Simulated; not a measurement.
Starting geometry of a relaxation: [C2H]+ (intended: bonds C1–C2, C2–H3), all coordinates scaled by 1.25.

```xyz
3

C      1.4394     0.0989     0.0300
C     -0.0245     0.0136     0.0007
H     -1.4149    -0.1125    -0.0308
```
Charge +1, spin multiplicity 1. This closed-shell singlet is not the ground state of [C2H]+, which is a linear triplet and was not run here.

Method: B3LYP (VWN5)/6-31G, restricted as run.

After 13 energy evaluations the energy has fallen by 24.0 kcal/mol and the intended bonds are there. Against the start: Newly counted as bonds: C2–H3 (1.40 → 1.10 Å). The end point (Cs): minimum.

Final geometry:
Bond lengths (Å): C1–C2 1.357, C2–H3 1.097; angles (°): C1–C2–H3 146.9.

Bonds are judged by distance (1.2 times the sum of covalent radii, 1.32 for bridging hydrogen, 1.5 where pieces are held stiffly; atoms across a flat four-ring of two O, N, S or halogen bridges, and doubly bridged s-block atoms, are not joined).

The first relaxation and Hessian took roughly 5 core-seconds.
